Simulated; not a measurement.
Born–Oppenheimer molecular dynamics of C$_{2}$HFS (5 atoms, charge 0, multiplicity 1). It goes on from the last frame of an earlier run, with new velocities.

Level of theory: RKS revPBE/STO-3G.

```yaml
ensemble: NVT, Nosé–Hoover chain
time_step: 0.5 fs
steps_asked: 150
set_temperature: 300 K
thermostat: time constant 100 fs, chain length 3 (defaults)
seed: 941549
```

First frame:

```xyz
5
Properties=species:S:1:pos:R:3
F 1.446 -1.661 1.179
C 0.872 -1.011 0.169
C -0.026 -0.354 -0.367
S -0.995 0.815 -1.256
H -0.643 1.867 -0.369
```

**Question.** What does the run give?

**Answer.** All steps were run.

```yaml
steps_done: 150
time_covered: 75 fs
mean_temperature_over_the_second_half: 485 K
spread_of_the_potential_energy_over_the_second_half: 3.2 meV per atom
mean_potential_energy_of_the_second_half_above_the_start: -14.6 meV per atom
```

The conserved energy stayed within 0.079 meV per atom of its start (net change -0.032 meV per atom), so the integration is sound. The mean temperature of the second half is 62 % above the set value. A run of 0.075 ps of so small a system gives no equilibrium averages. Limits of this set-up: minimal basis.

**Question.** What happens to the structure?

**Answer.** The same pairs are bonded in the first frame and the last. Pairs count as bonded within 1.25 times the sum of covalent radii (0.12 Å more for H–H). The details hang on the random start.

**Question.** How do temperature and energy run in time?

**Answer.** 
```tsv
time (fs)	T (K)	potential energy less start (eV)	conserved less start (meV/atom)
0.0	300	0.000	0.00
6.0	278	0.009	0.00
12.0	249	0.020	0.00
18.0	173	0.049	0.01
24.0	247	0.021	-0.01
30.0	234	0.027	0.00
36.0	432	-0.049	-0.02
42.0	466	-0.062	-0.01
48.0	533	-0.088	0.00
54.0	506	-0.079	0.00
60.0	447	-0.059	0.01
66.0	454	-0.065	-0.01
72.0	425	-0.057	-0.01
```

Time of the run: 83 s on 1 thread of Arm Neoverse V1, with other jobs on the host, peak memory 0.071 GiB.
